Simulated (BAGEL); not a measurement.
# B3LYP/6-31G(d) (density fitting with cc-pvqz-jkfit, spherical functions) run of C5H12S (SMILES CCCCSC)

Aim: the energy change on altering one bond length of C5H12S at B3LYP/6-31G* (density fitting with cc-pvqz-jkfit, spherical functions), from 2 runs. 

The calculation is run with BAGEL 1.2.2.

1 further run of the same task is left out (set aside as unsound or not needed). Runs told in other sessions of the task aren't counted.

## 1. The structure to begin with

The species is C5H12S (18 atoms), meant as a singlet with charge 0. SMILES: `CCCCSC`. The coordinates come from a PBE0-D4/def2-TZVP relaxation. This is one conformer, not always the lowest.

Some bond lengths: C1–C2 1.518 Å, C2–C3 1.519 Å, C3–C4 1.520 Å, C4–S5 1.807 Å, S5–C6 1.796 Å, C1–H7 1.094 Å, C1–H8 1.094 Å, C1–H9 1.092 Å, C2–H10 1.094 Å, C2–H11 1.097 Å, C3–H12 1.097 Å, C3–H13 1.096 Å, C4–H14 1.094 Å, C4–H15 1.094 Å, C6–H16 1.090 Å, C6–H17 1.091 Å. Some angles: C1–C2–C3 112.7°, C2–C3–C4 114.1°, C3–C4–S5 115.7°, C4–S5–C6 100.4°, C1–C2–H10 110.1°, C1–C2–H11 109.7°, C3–C2–H10 109.0°, C3–C2–H11 109.0°, C2–C1–H7 111.1°, C2–C1–H8 111.4°.

## 2. The energy at B3LYP/6-31G(d) (density fitting with cc-pvqz-jkfit, spherical functions)

File dft.json:

```json
{ "bagel" : [

{
  "title" : "molecule",
  "basis" : "6-31gs.json",
  "df_basis" : "cc-pvqz-jkfit",
  "angstrom" : true,
  "geometry" : [
    { "atom" : "C", "xyz" : [       1.055610,      -0.480550,       2.329440 ] },
    { "atom" : "C", "xyz" : [       1.168940,      -0.245100,       0.833860 ] },
    { "atom" : "C", "xyz" : [      -0.016890,      -0.796250,       0.061620 ] },
    { "atom" : "C", "xyz" : [       0.050040,      -0.549800,      -1.436940 ] },
    { "atom" : "S", "xyz" : [      -0.003860,       1.182010,      -1.948900 ] },
    { "atom" : "C", "xyz" : [      -1.707260,       1.585930,      -1.546440 ] },
    { "atom" : "H", "xyz" : [       0.163220,       0.003200,       2.737010 ] },
    { "atom" : "H", "xyz" : [       0.985000,      -1.547380,       2.560830 ] },
    { "atom" : "H", "xyz" : [       1.920660,      -0.081950,       2.864070 ] },
    { "atom" : "H", "xyz" : [       1.260600,       0.825700,       0.628330 ] },
    { "atom" : "H", "xyz" : [       2.088100,      -0.707590,       0.454690 ] },
    { "atom" : "H", "xyz" : [      -0.086610,      -1.879390,       0.223800 ] },
    { "atom" : "H", "xyz" : [      -0.945540,      -0.375800,       0.464140 ] },
    { "atom" : "H", "xyz" : [       0.995160,      -0.925740,      -1.840160 ] },
    { "atom" : "H", "xyz" : [      -0.752230,      -1.082490,      -1.955840 ] },
    { "atom" : "H", "xyz" : [      -1.879100,       2.606020,      -1.891400 ] },
    { "atom" : "H", "xyz" : [      -1.895560,       1.548880,      -0.472570 ] },
    { "atom" : "H", "xyz" : [      -2.400270,       0.920270,      -2.065500 ] }
  ]
},

{
  "title" : "ks",
  "xc_func" : "b3lyp",
  "charge" : 0
},

{
  "title" : "print",
  "file" : "orbitals.molden",
  "orbitals" : true
}

]}
```

The basis set 6-31G* is read from a file made from the Basis Set Exchange's data (not shown).

The run is started by

```
$ BAGEL_NUM_THREADS=1 BAGEL dft.json > dft.out
```

Output:

```text
* using 1 threads per process

  ===============================================================
  ===============================================================

  *** Geometry ***

  { "atom" : "C", "xyz" : [      1.994814,     -0.908108,      4.402004 ] },
  { "atom" : "C", "xyz" : [      2.208976,     -0.463172,      1.575767 ] },
  { "atom" : "C", "xyz" : [     -0.031917,     -1.504694,      0.116445 ] },
  { "atom" : "C", "xyz" : [      0.094562,     -1.038971,     -2.715423 ] },
  { "atom" : "S", "xyz" : [     -0.007294,      2.233675,     -3.682887 ] },
  { "atom" : "C", "xyz" : [     -3.226254,      2.996973,     -2.922348 ] },
  { "atom" : "H", "xyz" : [      0.308441,      0.006047,      5.172199 ] },
  { "atom" : "H", "xyz" : [      1.861380,     -2.924124,      4.839267 ] },
  { "atom" : "H", "xyz" : [      3.629521,     -0.154863,      5.412308 ] },
  { "atom" : "H", "xyz" : [      2.382189,      1.560347,      1.187372 ] },
  { "atom" : "H", "xyz" : [      3.945937,     -1.337151,      0.859240 ] },
  { "atom" : "H", "xyz" : [     -0.163669,     -3.551532,      0.422921 ] },
  { "atom" : "H", "xyz" : [     -1.786812,     -0.710159,      0.877097 ] },
  { "atom" : "H", "xyz" : [      1.880580,     -1.749395,     -3.477398 ] },
  { "atom" : "H", "xyz" : [     -1.421509,     -2.045610,     -3.696002 ] },
  { "atom" : "H", "xyz" : [     -3.550984,      4.924664,     -3.574228 ] },
  { "atom" : "H", "xyz" : [     -3.582089,      2.926959,     -0.893028 ] },
  { "atom" : "H", "xyz" : [     -4.535853,      1.739058,     -3.903229 ] },

  Number of auxiliary basis functions:     1290

  Since a DF basis is specified, we compute 2- and 3-index integrals:
    o Being stored without compression. Storage requirement is 0.129 GB

  Number of basis functions:      112
  Number of electrons      :       58

    * METHOD: MOLECULE                             2.74

  *** Kohn-Sham DFT ***

    * Removing 38536 points whose weight is below 1.00e-10
    * Grid points: 229772

  === Nuclear Repulsion ===
   306.8756899289

       - DIIS with orbital gradients will be used.

  === KS iteration (b3lyp / 6-31gs.json) ===
      0       -506.09313800          0.13103314           1.50
      1       -240.34849842          0.18684615           1.47
      2       -427.50864576          0.14493144           1.41
      3       -509.07200948          0.19846605           1.43
      4       -589.32311896          0.06091640           1.40
      5       -563.85481567          0.09617857           1.43
      6       -595.30769230          0.02266864           1.47
      7       -593.67621753          0.02832248           1.47
      8       -595.70572399          0.01397587           1.45
      9       -595.93139178          0.00348907           1.48
     10       -595.94200906          0.00210698           1.43
     11       -595.94679543          0.00069652           1.41
     12       -595.94723136          0.00033220           1.44
     13       -595.94736687          0.00009717           1.43
     14       -595.94737586          0.00002630           1.47
     15       -595.94737661          0.00000798           1.43
     16       -595.94737666          0.00000270           1.46
     17       -595.94737667          0.00000033           1.41
     18       -595.94737667          0.00000009           1.39
     19       -595.94737667          0.00000004           1.40
     20       -595.94737667          0.00000002           1.42
     21       -595.94737667          0.00000001           1.46
    * SCF iteration converged.

    * Permanent dipole moment:
           (    0.442437,     0.365776,    -0.291424) a.u.

    * METHOD: KS                                  33.95

    * METHOD: PRINT                                0.02

  ===============================================================
```

Run time: 37 s. Hardware: 1 thread of Arm Neoverse V2, shared host; peak memory 1.2 GiB.

## 3. The distorted shape

File input.json:

```json
{ "bagel": [

{
  "title": "molecule",
  "basis": "6-31gs.json",
  "df_basis": "cc-pvqz-jkfit",
  "angstrom": "true",
  "geometry": [
    { "atom": "C", "xyz": [    1.139271,    0.819170,    2.134831 ] },
    { "atom": "C", "xyz": [    1.252601,    1.054620,    0.639251 ] },
    { "atom": "C", "xyz": [    0.066771,    0.503470,   -0.132989 ] },
    { "atom": "C", "xyz": [    0.133701,    0.749920,   -1.631549 ] },
    { "atom": "S", "xyz": [    0.079801,    2.481730,   -2.143509 ] },
    { "atom": "C", "xyz": [   -1.623599,    2.885650,   -1.741049 ] },
    { "atom": "H", "xyz": [    0.246881,    1.302920,    2.542401 ] },
    { "atom": "H", "xyz": [    1.068661,   -0.247660,    2.366221 ] },
    { "atom": "H", "xyz": [    2.004321,    1.217770,    2.669461 ] },
    { "atom": "H", "xyz": [    1.344261,    2.125420,    0.433721 ] },
    { "atom": "H", "xyz": [    2.171761,    0.592130,    0.260081 ] },
    { "atom": "H", "xyz": [   -0.086610,   -1.879390,    0.223800 ] },
    { "atom": "H", "xyz": [   -0.861879,    0.923920,    0.269531 ] },
    { "atom": "H", "xyz": [    1.078821,    0.373980,   -2.034769 ] },
    { "atom": "H", "xyz": [   -0.668569,    0.217230,   -2.150449 ] },
    { "atom": "H", "xyz": [   -1.795439,    3.905740,   -2.086009 ] },
    { "atom": "H", "xyz": [   -1.811899,    2.848600,   -0.667179 ] },
    { "atom": "H", "xyz": [   -2.316609,    2.219990,   -2.260109 ] }
  ]
},
{
  "title": "ks",
  "xc_func": "b3lyp"
},
{
  "title": "print",
  "file": "orbitals.molden",
  "orbitals": "true"
}

]}
```

The basis set 6-31G* is read from a file made from the Basis Set Exchange's data (not shown).

The run is started by

```
$ BAGEL_NUM_THREADS=1 BAGEL input.json > input.out
```

Output:

```text
* using 1 threads per process

  ===============================================================
  ===============================================================

  *** Geometry ***

  { "atom" : "C", "xyz" : [      2.152910,      1.548007,      4.034246 ] },
  { "atom" : "C", "xyz" : [      2.367073,      1.992943,      1.208009 ] },
  { "atom" : "C", "xyz" : [      0.126179,      0.951420,     -0.251313 ] },
  { "atom" : "C", "xyz" : [      0.252658,      1.417143,     -3.083181 ] },
  { "atom" : "S", "xyz" : [      0.150802,      4.689790,     -4.050645 ] },
  { "atom" : "C", "xyz" : [     -3.068157,      5.453088,     -3.290106 ] },
  { "atom" : "H", "xyz" : [      0.466537,      2.462162,      4.804442 ] },
  { "atom" : "H", "xyz" : [      2.019477,     -0.468010,      4.471510 ] },
  { "atom" : "H", "xyz" : [      3.787618,      2.301252,      5.044550 ] },
  { "atom" : "H", "xyz" : [      2.540285,      4.016462,      0.819614 ] },
  { "atom" : "H", "xyz" : [      4.104033,      1.118964,      0.491482 ] },
  { "atom" : "H", "xyz" : [     -0.163669,     -3.551532,      0.422921 ] },
  { "atom" : "H", "xyz" : [     -1.628715,      1.745956,      0.509340 ] },
  { "atom" : "H", "xyz" : [      2.038676,      0.706720,     -3.845156 ] },
  { "atom" : "H", "xyz" : [     -1.263412,      0.410505,     -4.063760 ] },
  { "atom" : "H", "xyz" : [     -3.392888,      7.380779,     -3.941986 ] },
  { "atom" : "H", "xyz" : [     -3.423993,      5.383074,     -1.260786 ] },
  { "atom" : "H", "xyz" : [     -4.377757,      4.195173,     -4.270987 ] },

  Number of auxiliary basis functions:     1290

  Since a DF basis is specified, we compute 2- and 3-index integrals:
    o Being stored without compression. Storage requirement is 0.129 GB

  Number of basis functions:      112
  Number of electrons      :       58

    * METHOD: MOLECULE                             2.51

  *** Kohn-Sham DFT ***

    * Removing 37218 points whose weight is below 1.00e-10
    * Grid points: 231090

  === Nuclear Repulsion ===
   302.8486499083

       - DIIS with orbital gradients will be used.

  === KS iteration (b3lyp / 6-31gs.json) ===
      0       -507.79231799          0.12312703           1.34
      1       -251.13672373          0.18251039           1.32
      2       -428.04703155          0.14273600           1.32
      3       -512.59290527          0.19708744           1.32
      4       -585.43770894          0.05982447           1.31
      5       -550.25041878          0.11619182           1.32
      6       -567.20863551          0.09267539           1.33
      7       -554.05704407          0.12754349           1.32
      8       -587.06587993          0.07673270           1.32
      9       -594.44187505          0.02430220           1.32
     10       -593.44515420          0.03434454           1.32
     11       -595.70199848          0.00666954           1.33
     12       -595.67913199          0.00865036           1.33
     13       -595.76167181          0.00351579           1.33
     14       -595.78211114          0.00125830           1.33
     15       -595.78363491          0.00045282           1.33
     16       -595.78380782          0.00027635           1.32
     17       -595.78390456          0.00009190           1.33
     18       -595.78390806          0.00008579           1.32
     19       -595.78391700          0.00002557           1.32
     20       -595.78391769          0.00000244           1.33
     21       -595.78391769          0.00000170           1.34
     22       -595.78391770          0.00000030           1.33
     23       -595.78391770          0.00000033           1.34
     24       -595.78391770          0.00000016           1.33
     25       -595.78391770          0.00000005           1.33
     26       -595.78391770          0.00000004           1.33
     27       -595.78391770          0.00000000           1.33
    * SCF iteration converged.

    * Permanent dipole moment:
           (    0.336109,    -0.638637,    -0.036792) a.u.

    * METHOD: KS                                  39.42

    * METHOD: PRINT                                0.02

  ===============================================================
```

Wall time 42 s (1 thread of Arm Neoverse V2, shared host); peak memory 1.2 GiB.

## 4. Results

At B3LYP/6-31G* (density fitting with cc-pvqz-jkfit, spherical functions):

| quantity | value |
| --- | --- |
| first shape: total energy | -595.94738 Eh |
| first shape: dipole moment | 1.64 D |
| first shape: HOMO energy | -5.83 eV |
| first shape: LUMO energy | 1.45 eV |
| first shape: HOMO–LUMO gap | 7.28 eV |
| distorted shape: total energy | -595.78392 Eh |
| distorted shape: dipole moment | 1.84 D |
| distorted shape: HOMO energy | -6.19 eV |
| distorted shape: LUMO energy | -2.68 eV |
| distorted shape: HOMO–LUMO gap | 3.51 eV |
| energy change with the C3–H12 bond stretched from 1.097 to 2.414 Å | 4.448 eV |

What this shows: One bond (distorted shape) is far stretched, which a spin-restricted single reference describes badly; a broken-symmetry solution may lie lower. With the C3–H12 bond stretched from 1.097 to 2.414 Å the energy rises by 4.45 eV (429 kJ/mol). The first shape isn't relaxed at this level, so the change isn't measured from a minimum. A restricted reference can't describe the breaking bond well at this length.
